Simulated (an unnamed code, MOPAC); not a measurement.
One group Y is varied and pulled off as a radical: adamantane-like cage (HSn)3(YSn)O6. Isolated molecules, 0 K electronic values unless said otherwise. Each species was relaxed from one start; no search for lower structures was made at this level. In the def2 sets, heavy atoms carry core potentials. Strings in code marks are SMILES.

Quantity: electronic energy of homolysis of the metal–ligand bond (relaxed doublet parts, no counterpoise, zero-point or spin–orbit term), in kJ/mol. Semi-empirical values (MOPAC) are differences of heats of formation. In def2-SVP and cc-pVDZ the basis set superposition error makes bonds too strong.

Level 1: B3LYP-D3(BJ)/def2-SVP (unnamed code)
Level 2: CAM-B3LYP-D3(BJ)/def2-SVP // B3LYP-D3(BJ)/def2-SVP (unnamed code)
Level 3: PBE-D3(BJ)/def2-SVP // B3LYP-D3(BJ)/def2-SVP (unnamed code)
Level 4: AM1 // B3LYP-D3(BJ)/def2-SVP (MOPAC)

```
species                                                                      level 1  level 2  level 3  level 4
---------------------------------------------------------------------------  -------  -------  -------  -------
but-3-enyl: adamantane-like cage (HSn)3(but-3-enylSn)O6                        280.4    290.6    280.4    173.4
trifluoromethyl: adamantane-like cage (HSn)3(trifluoromethylSn)O6              246.5    257.5    248.4     98.5
tert-butyl: adamantane-like cage (HSn)3(tert-butylSn)O6                        255.0    262.0    251.1     99.6
2,2,2-trifluoroethyl: adamantane-like cage (HSn)3(2,2,2-trifluoroethylSn)O6    286.1    298.9    286.8    166.5
isopropyl: adamantane-like cage (HSn)3(isopropylSn)O6                          263.8    272.4    262.0    133.4
cyclopentyl: adamantane-like cage (HSn)3(cyclopentylSn)O6                      259.3    268.4    256.3    130.4
vinyl: adamantane-like cage (HSn)3(vinylSn)O6                                  315.8    327.9    313.3    257.3
methyl: adamantane-like cage (HSn)3(methylSn)O6                                294.0    306.4    298.1    215.8
n-butyl: adamantane-like cage (HSn)3(n-butylSn)O6                              279.0    289.1    279.1    166.0
```
